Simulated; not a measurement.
## Strength of the O–C bond: C2H3O2 → CH3O + CO

Species: C2H3O2 `CO[C]=O`, doublet; CH3O `C[O]`, doublet; CO (carbon monoxide), singlet. 

Shapes, held fixed at every level: PBE0-D4/def2-TZVP. Flexible molecules stand in one conformer, not always the lowest. Programs: an electronic-structure code. The zero-point and thermal change to 298 K, harmonic and unscaled (PBE0-D4/def2-TZVP), is -16.3 kJ/mol.

```
               level                   kind  ΔH(298 K) (kJ/mol)  less CCSD(T)/CBS estimate
         HF/def2-SVP           Hartree–Fock               -11.4                      -80.4
    SPW92/def2-TZVPP                    LDA              +174.6                     +105.6
   B2PLYP/def2-TZVPP          double hybrid               +71.3                       +2.3
      MP2/def2-TZVPP    perturbation theory               +90.8                      +21.8
       CCSD/def2-SVP  coupled cluster or CI               +51.2                      -17.8
     CCSD/def2-TZVPP  coupled cluster or CI               +48.5                      -20.5
CCSD(T)/CBS estimate  coupled cluster or CI               +69.0                        0.0
```

The highest level, CCSD(T)/CBS estimate, gives ΔH(298 K) = +69.0 kJ/mol; the levels span -11.4 to +174.6. They disagree on the sign: 6 of 7 are positive. A fragment pairs its electrons up again, so this isn't a typical strength of such a bond. The column of differences is taken from that level and isn't an error. No measured value is set beside it here. Open shells run unrestricted unless RO is named. The CBS estimate extrapolates MP2 from def2-TZVPP and def2-QZVPP and adds CCSD(T) − MP2 in the triple-zeta set, cores frozen.

Time and hardware: 15 of the runs behind this (inputs of 2 to 7 atoms) needed 0.15 s to 4.3 min of wall time each (median 2.5 s), on 2 threads (processor not recorded). For example: CCSD(T)/def2-SVP single point (3 runs), 0.15 to 12 s each; CCSD(T)/def2-TZVPP single point (3 runs), 0.35 s to 4.3 min each; PBE0-D4/def2-TZVP vibrational analysis (3 runs), 2.5 s to 2.5 min each. The times give a sense of scale, and aren't a controlled comparison. The program was a development build.
